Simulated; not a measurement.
System: B20 (FeSi-type) RuSi. Method: PBE0 (plane waves, PAW).

Settings: plane-wave cutoff 520 eV, 6×6×6 k mesh, no spin polarisation, scalar-relativistic PAW data made under PBE.

Cell (relaxed at this level):

```
RuSi
1.0
    4.68304     0.00000     0.00000
    0.00000     4.68304     0.00000
    0.00000     0.00000     4.68304
Si Ru
4 4
Direct
  0.16239   0.33761   0.66239
  0.66239   0.16239   0.33761
  0.83761   0.83761   0.83761
  0.33761   0.66239   0.16239
  0.87122   0.62878   0.37122
  0.37122   0.87122   0.62878
  0.12878   0.12878   0.12878
  0.62878   0.37122   0.87122
```

Q: Estimate the elastic constant C12, polycrystal shear modulus (Hill average), Poisson ratio, elastic constant C11 and elastic constant C44 that the calculation returns.

A: 
- elastic constant C12: 184 GPa
- polycrystal shear modulus (Hill average): 131 GPa
- Poisson ratio: 0.272
- elastic constant C11: 364 GPa
- elastic constant C44: 169 GPa

Elastic constants are with the ions relaxed.

Static lattice: no zero-point or thermal effects.
